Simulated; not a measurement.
# Nudged elastic band run: CH5B

Input file:

```yaml
crystal:
  periodic: [false, false, false]
  atoms:
    - { symbol: B, position_ang: [0.442465, -0.012422, 0.04142] }
    - { symbol: C, position_ang: [0.80974, -0.062572, 1.553227] }
    - { symbol: H, position_ang: [-0.002622, -0.377622, 2.21563] }
    - { symbol: H, position_ang: [1.72288, -0.619047, 1.787077] }
    - { symbol: H, position_ang: [1.023325, 0.990358, 1.816603] }
    - { symbol: H, position_ang: [1.292567, -0.091269, -0.803825] }
    - { symbol: H, position_ang: [-0.689855, 0.172575, -0.314831] }
basis:
  gaussian: { orbitals: "6-31G*" }
hamiltonian:
  xc: pbe0
neb:
  order_check: false
  images: 5
  f_tol: 0.5
  max_iterations: 60
  final_atoms:
    - { symbol: B, position_ang: [-0.14535443, -0.01106069, -1.23609236] }
    - { symbol: C, position_ang: [1.17136099, -0.04598467, 1.613605] }
    - { symbol: H, position_ang: [0.1961807, -0.43953121, 1.91235419] }
    - { symbol: H, position_ang: [1.96227884, -0.63230831, 2.08811045] }
    - { symbol: H, position_ang: [1.25366721, 1.00064003, 1.91690618] }
    - { symbol: H, position_ang: [1.29568603, -0.12008471, 0.52187085] }
    - { symbol: H, position_ang: [-1.13531933, 0.24833056, -0.5214533] }
  initial_path:
    images:
      - { positions_ang: [[0.442465, -0.012422, 0.04142], [0.80974, -0.062572, 1.553227], [-0.002622, -0.377622, 2.21563], [1.72288, -0.619047, 1.787077], [1.023325, 0.990358, 1.816603], [1.292567, -0.091269, -0.803825], [-0.689855, 0.172575, -0.314831]] }
      - { positions_ang: [[0.29639336, -0.00404394, 0.0266135], [0.89225152, -0.04432603, 1.52106465], [0.01623245, -0.35637552, 2.08364959], [1.75473792, -0.65516427, 1.79942828], [1.11361739, 0.99604432, 1.82368189], [1.32631027, -0.05953296, -0.54833312], [-0.80104291, 0.1233994, -0.4108038]] }
      - { positions_ang: [[0.15032171, 0.00433413, 0.011807], [0.97476304, -0.02608005, 1.48890231], [0.0350869, -0.33512905, 1.95166918], [1.78659584, -0.69128153, 1.81177957], [1.20390979, 1.00173063, 1.83076078], [1.36005353, -0.02779692, -0.29284124], [-0.91223081, 0.07422379, -0.5067766]] }
      - { positions_ang: [[0.00425007, 0.01271219, -0.0029995], [1.05727456, -0.00783408, 1.45673996], [0.05394135, -0.31388257, 1.81968877], [1.81845376, -0.7273988, 1.82413085], [1.29420218, 1.00741695, 1.83783967], [1.3937968, 0.00393912, -0.03734936], [-1.02341872, 0.02504819, -0.60274939]] }
      - { positions_ang: [[-0.0456181, 0.0047879, -0.41403045], [1.09530337, -0.02055094, 1.50902831], [0.10135447, -0.35576545, 1.85057724], [1.86639545, -0.69570197, 1.91212405], [1.28069052, 1.00515797, 1.86419518], [1.36109321, -0.03740216, 0.14905737], [-1.06071892, 0.09947565, -0.57565069]] }
      - { positions_ang: [[-0.09548626, -0.00313639, -0.82506141], [1.13333218, -0.03326781, 1.56131665], [0.14876758, -0.39764833, 1.88146571], [1.91433714, -0.66400514, 2.00011725], [1.26717886, 1.002899, 1.89055068], [1.32838962, -0.07874343, 0.33546411], [-1.09801913, 0.1739031, -0.548552]] }
      - { positions_ang: [[-0.14535443, -0.01106069, -1.23609236], [1.17136099, -0.04598467, 1.613605], [0.1961807, -0.43953121, 1.91235419], [1.96227884, -0.63230831, 2.08811045], [1.25366721, 1.00064003, 1.91690618], [1.29568603, -0.12008471, 0.52187085], [-1.13531933, 0.24833056, -0.5214533]] }
```

Command:

```bash
$ dft run input.yaml --threads 1 --pin off --max-ram 2048MiB --backend cpu --events-out ev --progress --plain --runs-dir out
```

Output, in part (warnings, iteration lines, the closing report on the highest movable image, with atoms numbered from 0):

```
NEB end point (image 0): max|allowed force component| = 1.747e-3 eV/Å (the criterion of neb.relax_end_points is 1.000e-1)
NEB end point (image 6): max|allowed force component| = 2.281e-2 eV/Å (the criterion of neb.relax_end_points is 1.000e-1)
NEB iter   1: max|band force component| = 9.774e0 eV/Å  barrier→ = 6.2647 eV  barrier← = 2.3015 eV  Δτ_max = 0.2000 Å  (153 SCF iters)
NEB iter   2: max|band force component| = 3.534e0 eV/Å  barrier→ = 4.9122 eV  barrier← = 0.9489 eV  Δτ_max = 0.1972 Å  (128 SCF iters)
NEB iter   3: max|band force component| = 3.696e0 eV/Å  barrier→ = 4.5987 eV  barrier← = 0.6355 eV  Δτ_max = 0.0997 Å  (122 SCF iters)
NEB iter   4: max|band force component| = 1.976e0 eV/Å  barrier→ = 4.4140 eV  barrier← = 0.4508 eV  Δτ_max = 0.1015 Å  (117 SCF iters)
NEB iter   5: max|band force component| = 6.133e-1 eV/Å  barrier→ = 4.2537 eV  barrier← = 0.2904 eV  Δτ_max = 0.2000 Å  (118 SCF iters)
NEB iter   6: max|band force component| = 9.351e-1 eV/Å  barrier→ = 4.3735 eV  barrier← = 0.4102 eV  Δτ_max = 0.0746 Å  (119 SCF iters)
NEB iter   7: max|band force component| = 6.529e-1 eV/Å  barrier→ = 4.3477 eV  barrier← = 0.3844 eV  CI = image 3  Δτ_max = 0.1003 Å  (112 SCF iters)
NEB iter   8: max|band force component| = 3.035e-1 eV/Å  barrier→ = 4.3492 eV  barrier← = 0.3859 eV  CI = image 3  Δτ_max = 0.0000 Å  (231 SCF iters)
Total energy: -1787.30160949 eV, -65.6821226724 hartree
Atom 0 at     0.251314    -0.005635    -0.552524 Å, force     0.122742     0.005269     0.489961 eV/Å
Atom 1 at     0.934276    -0.043183     1.457300 Å, force    -0.142027     0.030643    -0.301953 eV/Å
Atom 2 at     0.075818    -0.512606     1.934730 Å, force     0.006716    -0.051896    -0.001186 eV/Å
Atom 3 at     1.863785    -0.527311     1.762683 Å, force     0.073118     0.007688     0.024503 eV/Å
Atom 4 at     0.970618     1.028682     1.652486 Å, force    -0.019415     0.079289     0.065269 eV/Å
Atom 5 at     1.296649    -0.280688     0.112867 Å, force    -0.021072    -0.110552    -0.160475 eV/Å
Atom 6 at    -0.793960     0.340742    -0.072241 Å, force    -0.020061     0.039559    -0.116119 eV/Å
Dipole moment:     0.006347     0.027777     0.420143 e Å
```

The forces met the threshold. The threshold of 0.5 eV/Å is loose, so the images may lie well off the minimum-energy path. Neighbouring images differ by up to 2.3 eV, so the band resolves the path poorly. The order of the point at the top wasn't checked. The orbitals stay closed-shell, which can raise the energy where a bond breaks towards radicals; this wasn't checked here.

Final band (atoms are numbered from 1 in the order of the input):

```json
{"image": "0", "path coordinate (Å)": "0.00", "energy (eV)": "0.00", "B1–C2 (Å)": "1.56", "B1–H6 (Å)": "1.20", "C2–H6 (Å)": "2.41"}
{"image": "1", "path coordinate (Å)": "0.47", "energy (eV)": "0.44", "B1–C2 (Å)": "1.55", "B1–H6 (Å)": "1.17", "C2–H6 (Å)": "2.12"}
{"image": "2", "path coordinate (Å)": "0.95", "energy (eV)": "2.72", "B1–C2 (Å)": "1.75", "B1–H6 (Å)": "1.15", "C2–H6 (Å)": "1.72"}
{"image": "3", "path coordinate (Å)": "1.42", "energy (eV)": "4.35", "B1–C2 (Å)": "2.12", "B1–H6 (Å)": "1.27", "C2–H6 (Å)": "1.41"}
{"image": "4", "path coordinate (Å)": "1.88", "energy (eV)": "4.08", "B1–C2 (Å)": "2.47", "B1–H6 (Å)": "1.62", "C2–H6 (Å)": "1.15"}
{"image": "5", "path coordinate (Å)": "2.34", "energy (eV)": "3.97", "B1–C2 (Å)": "2.87", "B1–H6 (Å)": "2.02", "C2–H6 (Å)": "1.11"}
{"image": "6", "path coordinate (Å)": "2.80", "energy (eV)": "3.96", "B1–C2 (Å)": "3.14", "B1–H6 (Å)": "2.28", "C2–H6 (Å)": "1.10"}
```

Time of the run: 36 s on 1 thread of Arm Neoverse V1 (shared host), peak memory 0.084 GiB.
